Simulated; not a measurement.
`COCCO`, relaxed with RKS PBE0-D4/def2-TZVP from a PBE-D4/def2-SVP geometry. The force threshold is 0.005 eV/Å; the program also tests the step.

Total charge 0; spin multiplicity 1.

Start:

```xyz
13

C     0.912    1.248    0.815
O     0.742    0.683   -0.469
C    -0.579    0.214   -0.731
C    -0.764   -1.195   -0.168
O     0.260   -2.045   -0.633
H     1.966    1.578    0.895
H     0.251    2.135    0.963
H     0.708    0.528    1.644
H    -0.671    0.182   -1.837
H    -1.346    0.921   -0.334
H    -0.802   -1.153    0.953
H    -1.743   -1.604   -0.499
H     1.067   -1.491   -0.600
```

```
step  energy (eV)  largest force (eV/Å)  largest move (Å)
   1   -7329.6778                 0.688             0.000
   2   -7329.7310                 0.249             0.030
   3   -7329.7379                 0.042             0.023
   4   -7329.7385                 0.026             0.013
   5   -7329.7389                 0.024             0.029
   6   -7329.7390                 0.009             0.010
   7   -7329.7391                 0.003             0.007
```

End:

```xyz
13

C     0.894    1.242    0.820
O     0.740    0.712   -0.473
C    -0.557    0.222   -0.738
C    -0.757   -1.160   -0.154
O     0.223   -2.052   -0.624
H     1.912    1.623    0.893
H     0.191    2.067    0.994
H     0.746    0.489    1.604
H    -0.640    0.171   -1.827
H    -1.321    0.917   -0.361
H    -0.755   -1.117    0.945
H    -1.732   -1.547   -0.461
H     1.057   -1.568   -0.616
```

It took 8 s on 4 threads of an AMD EPYC 9R45 on a shared host, with 0.52 GiB of host memory at the peak.
